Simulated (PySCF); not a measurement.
Species: oxalyl fluoride, C2F2O2.
Atom-mapped SMILES: `[O:1]=[C:2]([F:3])[C:4](=[O:5])[F:6]`

Method: PBE0-D3(BJ)/def2-SVP geometry optimisation, gas phase in PySCF; density fitting, grid level 1; the optimiser is geomeTRIC in internal coordinates, started from a GFN2-xTB structure with every atom displaced at random (about 0.01 Å).

Step 0: E = -11580.7768 eV
```
atom  x, y, z in Å  |  force x, y, z in eV/Å
O1     -1.1289   -1.1055   -0.7697    0.258   0.384   0.248
C2     -0.7359   -0.1701   -0.1683   -0.214   0.544   0.326
F3     -1.5516    0.7720    0.3479    0.878  -0.757  -0.404
C4      0.7642    0.1678    0.1565   -1.832  -2.106  -1.438
O5      1.1475    1.0730    0.7573    0.821   2.029   1.326
F6      1.5289   -0.7671   -0.3684    0.090  -0.094  -0.059
```

Problem. Estimate the geometry and energy of step 1. (The exact step hangs on the optimiser's Hessian estimate; all steps are aligned on step 0, rigid shifts and turns removed.)

Solution. E = -11580.7448 eV, largest force 1.313 eV/Å
```
atom  x, y, z in Å  |  force x, y, z in eV/Å
O1     -1.2050   -1.0919   -0.7599   -0.288  -0.828  -0.506
C2     -0.7310   -0.1978   -0.1785    0.934   0.783   0.489
F3     -1.4006    0.7946    0.3613   -0.801   0.011  -0.029
C4      0.7438    0.1184    0.1298   -0.442   0.589   0.329
O5      1.0109    1.0833    0.7599    0.680  -0.434  -0.221
F6      1.6061   -0.7366   -0.3572   -0.083  -0.121  -0.061
```

The energy changes by +0.0320 eV. The first-order estimate −F·Δx gives -0.1738 eV and the mean of the old and new forces, exact on a quadratic surface, +0.0506 eV. The step makes an angle of 81° with the force vector and moves no atom by more than 0.153 Å. The energy falls at the start of this step and ends higher, so the step passed the lowest point of its straight line.

The cost below is that of the whole optimisation. The run took 14 s of wall time on Intel Xeon Platinum 8375C at 2.90 GHz, one thread, on a shared host, and the process peaked at 0.36 GiB of memory.
